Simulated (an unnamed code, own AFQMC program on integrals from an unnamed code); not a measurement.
# The Al3–O5 bond of C2H7AlO2, singlet, worked out

```xyz
12

C    -1.5927   -0.5948    0.5776
C    -0.5524   -0.5224   -0.5413
Al    1.0619    0.4980   -0.1345
O     2.4632    0.5407   -1.1085
O     1.0976    1.4362    1.2858
H    -1.9260    0.4068    0.8901
H    -2.4896   -1.1601    0.2741
H    -1.1892   -1.0840    1.4782
H    -0.2507   -1.5382   -0.8571
H    -0.9993   -0.0759   -1.4500
H     2.6050    0.0686   -1.9292
H     1.8491    1.9701    1.5487
```

The molecule and both fragments are relaxed with PBE0/def2-SVP; the fragments keep their bonds.

Basis def2-SVP. Noble-gas cores (and the filled d shells of Ga–Kr and In–Xe) are frozen. Integrals, coupled cluster, full CI and functionals: unnamed code; the random walks run on the same integrals in our own AFQMC program. The CISD trial takes its coefficients from CCSD amplitudes. Released means that phaseless walkers are propagated on without the constraint, phases kept. ± is one standard error of the sampling.

Total energies in eV. CBS is CCSD(T) at the limit of def2-TZVPP/QZVPP (extrapolated itself); the highest rung of each member is named.

Cautions: C₂H₇AlO₂ (singlet): the released value is read at 0.90 1/Eh with a noise of 15 meV, more than in the cases checked (meV from the phaseless value at times in 1/Eh: 5 ± 12 at 0.21, -1 ± 12 at 0.42, 27 ± 12 at 0.63, 11 ± 15 at 0.90); C₂H₆AlO (doublet): the released value is read at 0.90 1/Eh (meV from the phaseless value at times in 1/Eh: 0 ± 9 at 0.21, -10 ± 8 at 0.42, 5 ± 6 at 0.63, -7 ± 9 at 0.90); HO (doublet): full CI with its own frozen core.

| member | count | CCSD(T)/def2-SVP | highest rung in def2-SVP | which | CCSD(T)/CBS |
| --- | --- | --- | --- | --- | --- |
| C₂H₆AlO, doublet | +1 | -10787.1201 | -10787.1838 ± 0.0095 | released AFQMC | -10800.5889 |
| HO (doublet) | +1 | -2054.1927 | -2054.2044 | FCI | -2059.2488 |
| C₂H₇AlO₂, singlet | -1 | -12846.7689 | -12846.8472 ± 0.0149 | released AFQMC | -12865.6550 |

Q: Work out the best estimate of the bond energy: the CCSD(T)/CBS difference plus the step from CCSD(T) to the highest rung.

A: Sums with the counts: CCSD(T)/CBS 5.8173 eV, highest rung 5.4590 eV, CCSD(T)/def2-SVP 5.4561 eV. The step is 5.4590 − 5.4561 = 0.0029 eV, so the best estimate is 5.8173 + (0.0029) = 5.8202 eV = 134.2 kcal/mol, with sampling noise 0.018 eV. The step is under twice that noise, so its sign is open. The basis set is worth 0.361 eV of it. Zero-point, core-correlation and spin–orbit terms aren't in it. Past Ne the Hartree–Fock part of each CBS total tends to overshoot, since the cores don't follow the formula; that largely cancels in the difference.

Best estimates are given only where the step beyond CCSD(T) is under 0.3 eV and no member's determinant is very poor (T1 over 0.05, or 0.07 for open shells, ⟨S²⟩ too high by 0.3, two states mixed), so the hardest cases are missing from such tables.

Each member of a difference takes its own highest rung, so a best estimate needn't equal the limit plus the step of one row. Released energies are given only where the last usable release times agree within the noise; a slower fall can still hide under it.

Timing (inputs of 10 to 12 atoms): wall time on AMD EPYC 7R13 (Zen 3). For example: PBE/def2-SVP in the unnamed code (2 runs), 2.4 to 3.6 s each on one thread; CCSD(T)/def2-SVP in the unnamed code (2 runs), 2.4 to 4.2 s each on one NVIDIA H100 GPU, with one thread; PBE0/def2-SVP in the unnamed code (2 runs), 3.4 to 4.4 s each on one thread. The times give a sense of scale, and aren't a controlled comparison. The hosts and some GPUs were shared, and the unnamed code was a development build.
